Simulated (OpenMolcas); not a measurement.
# C5H12S (butyl methyl sulfide): a chain of runs

We compute the energy (singlet C5H12S, HF/6-31G*), then a single-point energy (singlet C5H12S, CASSCF(4,4)/6-31G*), then a single-point energy (singlet C5H12S, CASPT2(4,4)/6-31G*), then a single-point energy (doublet C5H12S+, CASPT2(3,4)/6-31G*) of C5H12S. 

The results are computed with OpenMolcas 26.06.

**1. The molecule**

C5H12S: 18 atoms, total charge 0, spin state singlet. As SMILES, `CCCCSC`. Geometry: relaxed at GFN2-xTB. This is one conformer, not always the lowest.

Some bond lengths: C1–C2 1.523 Å, C2–C3 1.526 Å, C3–C4 1.521 Å, C4–S5 1.825 Å, S5–C6 1.815 Å, C1–H7 1.088 Å, C1–H8 1.088 Å, C1–H9 1.087 Å, C2–H10 1.092 Å, C2–H11 1.092 Å, C3–H12 1.094 Å, C3–H13 1.093 Å, C4–H14 1.090 Å, C4–H15 1.091 Å, C6–H16 1.085 Å, C6–H17 1.086 Å. Some angles: C1–C2–C3 111.8°, C2–C3–C4 112.2°, C3–C4–S5 113.5°, C4–S5–C6 99.9°, C1–C2–H10 109.7°, C1–C2–H11 109.5°, C3–C2–H10 109.0°, C3–C2–H11 109.1°, C2–C1–H7 110.7°, C2–C1–H8 110.6°.

**2. A single-point energy at HF/6-31G(d) (RICD fitting, Cartesian functions) (run 1)**

The input, step1.inp:

```
&gateway
  coord
  18
  bohr
  C      2.09067960    -0.95499199     4.42842199
  C      2.25895971    -0.49764048     1.59186749
  C     -0.06799235    -1.48815932     0.20552661
  C      0.06710417    -1.00202728    -2.62469731
  S      0.01634613     2.34645403    -3.44935489
  C     -3.33026435     2.99748358    -3.07322380
  H      0.45100204    -0.00068030     5.22110541
  H      1.92389237    -2.96541493     4.82825025
  H      3.77132643    -0.24398254     5.37226461
  H      2.44923624     1.52351610     1.22323862
  H      3.94072148    -1.43054157     0.84132497
  H     -0.23910705    -3.52590770     0.50553953
  H     -1.76164049    -0.60195336     0.98651263
  H      1.83996964    -1.71076906    -3.39623469
  H     -1.50231337    -1.89308984    -3.61997826
  H     -3.61219259     4.95472962    -3.61304297
  H     -3.88637295     2.72851886    -1.11614784
  H     -4.40933576     1.76441839    -4.31133456
  basis = 6-31G*
  group = NoSym
  ricd

&seward

&scf
  prorbitals = 1 1
```

On the command line:

```bash
$ export MOLCAS_MEM=1860
$ pymolcas step1.inp > step1.log
```

The program printed (excerpt; [...] marks lines left out):

```text
--- Start Module: gateway ---
[...]
--- Stop Module: gateway /rc=_RC_ALL_IS_WELL_ ---
--- Start Module: seward ---
[...]
      Basis functions          118
--- Stop Module: seward /rc=_RC_ALL_IS_WELL_ ---
[...]
--- Start Module: scf ---
[...]
       Convergence after  11 Iterations
[...]
::    Total SCF energy                               -593.8352496505
[...]
      Total spin, S                                     0.0000000000
[...]
      Total electronic charge=   58.000000
      Total            charge=   -0.000000
[...]
      Dipole Moment (debye):
      Origin of the operator (angstrom)=    0.0595    0.3166   -0.5136
                   X= -1.2397E+00               Y= -1.0745E+00               Z=  6.1387E-01           Total=  1.7516E+00
      Quadrupole Moment (debye*angstrom):
[...]
--- Stop Module: scf /rc=_RC_ALL_IS_WELL_ ---
[...]
```

It took 5.7 s on 1 thread of Arm Neoverse V1, shared host; peak memory 0.084 GiB.

**3. The energy at CASSCF(4,4)/6-31G(d) (RICD fitting, Cartesian functions) (run 2)**

The input, step2.inp:

```
* C5H12S CASSCF

&GATEWAY
 Coord
 18
 bohr
 C      2.09067960    -0.95499199     4.42842199
 C      2.25895971    -0.49764048     1.59186749
 C     -0.06799235    -1.48815932     0.20552661
 C      0.06710417    -1.00202728    -2.62469731
 S      0.01634613     2.34645403    -3.44935489
 C     -3.33026435     2.99748358    -3.07322380
 H      0.45100204    -0.00068030     5.22110541
 H      1.92389237    -2.96541493     4.82825025
 H      3.77132643    -0.24398254     5.37226461
 H      2.44923624     1.52351610     1.22323862
 H      3.94072148    -1.43054157     0.84132497
 H     -0.23910705    -3.52590770     0.50553953
 H     -1.76164049    -0.60195336     0.98651263
 H      1.83996964    -1.71076906    -3.39623469
 H     -1.50231337    -1.89308984    -3.61997826
 H     -3.61219259     4.95472962    -3.61304297
 H     -3.88637295     2.72851886    -1.11614784
 H     -4.40933576     1.76441839    -4.31133456
 Basis
 6-31G*
 Group
 NoSym
 RICD

&SEWARD

&RASSCF
 FileOrb
 $CurrDir/step1.ScfOrb
 Spin
 1
 Nactel
 4 0 0
 Inactive
 27
 Ras2
 4
 OrbListing
 Nothing
 OrbAppear
 Compact
```

On the command line:

```bash
$ export MOLCAS_MEM=1860
$ pymolcas step2.inp > step2.log
```

The program printed (excerpt; [...] marks lines left out):

```text
--- Start Module: gateway ---
[...]
--- Stop Module: gateway /rc=_RC_ALL_IS_WELL_ ---
--- Start Module: seward ---
[...]
      Basis functions          118
--- Stop Module: seward /rc=_RC_ALL_IS_WELL_ ---
[...]
--- Start Module: rasscf ---
[...]
      Number of active orbitals                  4
[...]
      Spin quantum number                      0.0
[...]
      Active orbitals                            4
[...]
      Number of CSFs                            20
[...]
      Number of root(s) required                 1
[...]
 ###    WARNING: Large orbital rotation.                                     ###
 ###############################################################################
      Molecular orbital  31 of symmetry 1 MO space 2  weight is    0.325008
[...]
      Convergence after 35 iterations
[...]
      printout of CI-coefficients larger than  0.05 for root  1
      energy=    -593.860670
      conf/sym  1111     Coeff  Weight
             1  2200  -0.99097 0.98202
            12  0220   0.09552 0.00912
            15  uudd  -0.06735 0.00454
      Natural orbitals and occupation numbers for root  1
      sym 1:   1.974906   1.988994   0.026201   0.009900
      ************************************************************************************************************************
      *                                                    Final results                                                     *
[...]
::    RASSCF root number  1 Total energy:   -593.86066974
[...]
      Total electronic charge=   58.000000
      Total            charge=   -0.000000
[...]
      Dipole Moment (debye):
      Origin of the operator (angstrom)=    0.0595    0.3166   -0.5136
                   X= -1.2264E+00               Y= -9.8557E-01               Z=  5.7600E-01           Total=  1.6755E+00
      Quadrupole Moment (debye*angstrom):
[...]
--- Stop Module: rasscf /rc=_RC_ALL_IS_WELL_ ---
[...]
```

Run time: 17 s. Hardware: 1 thread of Arm Neoverse V1, shared host; peak memory 0.084 GiB.

Run 3 isn't shown in full; the table further down has it.

**4. The doublet cation: a single-point energy at CASPT2(3,4)/6-31G(d) (RICD fitting, Cartesian functions, ipea shift 0.25 Eh, pt2 variant SS) (run 4)**

The input, step4.input:

```
* C5H12S CASPT2

&GATEWAY
 COORD
 18
 angstrom
 C        1.106340      -0.505360       2.343420
 C        1.195390      -0.263340       0.842380
 C       -0.035980      -0.787500       0.108760
 C        0.035510      -0.530250      -1.388930
 S        0.008650       1.241690      -1.825320
 C       -1.762300       1.586200      -1.626280
 H        0.238660      -0.000360       2.762890
 H        1.018080      -1.569230       2.555000
 H        1.995700      -0.129110       2.842880
 H        1.296080       0.806210       0.647310
 H        2.085340      -0.757010       0.445210
 H       -0.126530      -1.865830       0.267520
 H       -0.932220      -0.318540       0.522040
 H        0.973670      -0.905300      -1.797210
 H       -0.794990      -1.001780      -1.915610
 H       -1.911490       2.621930      -1.911940
 H       -2.056580       1.443870      -0.590640
 H       -2.333320       0.933690      -2.281460
 BASIS=6-31G*
 GROUP=NoSym
 RICD

&SEWARD

&RASSCF
 FILEORB=$CurrDir/step2.RasOrb
 SPIN=2
 NACTEL=3 0 0
 INACTIVE=27
 RAS2=4
 ORBLISTING=Nothing
 ORBAPPEAR=Compact

&CASPT2
 IMAGINARY=0.2
```

On the command line:

```bash
$ export MOLCAS_MEM=1860
$ pymolcas step4.input > step4.log
```

The program printed (excerpt; [...] marks lines left out):

```text
--- Start Module: gateway ---
[...]
--- Stop Module: gateway /rc=_RC_ALL_IS_WELL_ ---
[...]
      Basis functions          118
[...]
--- Start Module: rasscf ---
[...]
      Number of active orbitals                  4
[...]
      Spin quantum number                      0.5
[...]
      Active orbitals                            4
[...]
      Number of CSFs                            20
[...]
      Number of root(s) required                 1
[...]
      Convergence after 28 iterations
[...]
      printout of CI-coefficients larger than  0.05 for root  1
      energy=    -593.577342
      conf/sym  1111     Coeff  Weight
             1  2u00  -0.99313 0.98631
            15  0u20  -0.08437 0.00712
      Natural orbitals and occupation numbers for root  1
      sym 1:   1.976416   0.999155   0.018031   0.006398
      ************************************************************************************************************************
      *                                                    Final results                                                     *
[...]
::    RASSCF root number  1 Total energy:   -593.57734179
[...]
      Total electronic charge=   57.000000
      Total            charge=    1.000000
[...]
      Dipole Moment (debye):
      Origin of the operator (angstrom)=    0.0595    0.3166   -0.5136
                   X= -2.5830E+00               Y=  1.3373E+00               Z= -3.6644E+00           Total=  4.6785E+00
      Center of Charge (angstrom)
[...]
--- Stop Module: rasscf /rc=_RC_ALL_IS_WELL_ ---
[...]
--- Start Module: caspt2 ---
[...]
      E2 (Variational):          -0.7448107740
      Total energy:            -594.3221525603
[...]
      Reference weight:           0.79655
[...]
::    CASPT2 Root  1     Total energy:   -594.32215256
[...]
--- Stop Module: caspt2 /rc=_RC_ALL_IS_WELL_ ---
[...]
```

Wall time 18 s (1 thread of Arm Neoverse V1, shared host); peak memory 0.098 GiB.

**5. All runs side by side**

| run | level | active rule | inactive | partner | energy (Eh) | dipole moment (D) of the reference | wall time |
| --- | --- | --- | --- | --- | --- | --- | --- |
| 1 | HF/6-31G* (RICD fitting, Cartesian functions) | – | – | base | -593.835250 | 1.75 | 5.7 s |
| 2 | CASSCF(4,4)/6-31G* (RICD fitting, Cartesian functions) | frontier window | 27 | base | -593.860670 | 1.68 | 17 s |
| 3 | CASPT2(4,4)/6-31G* (RICD fitting, Cartesian functions, ipea shift 0.25 Eh, pt2 variant SS) | frontier window | 27 | base | -594.617607 | 1.68 | 9 s |
| 4 | CASPT2(3,4)/6-31G* (RICD fitting, Cartesian functions, ipea shift 0.25 Eh, pt2 variant SS) | frontier window | 27 | cation | -594.322153 | – | 18 s |

**6. Summary of results**

| quantity | value |
| --- | --- |
| doublet cation: total energy | -594.32215 Eh |
| vertical ionisation energy (to the doublet cation) | 8.040 eV |

In words: Removing an electron at fixed nuclei costs 8.04 eV (776 kJ/mol). Below the HF energy at the same shape and in the same basis (6-31G*): CASSCF(4,4) -25.4 mEh; CASPT2(4,4) -782.4 mEh. Active-space methods hold only the correlation inside their space unless a perturbation or CI step follows. All runs together took 50 s, the longest 18 s.
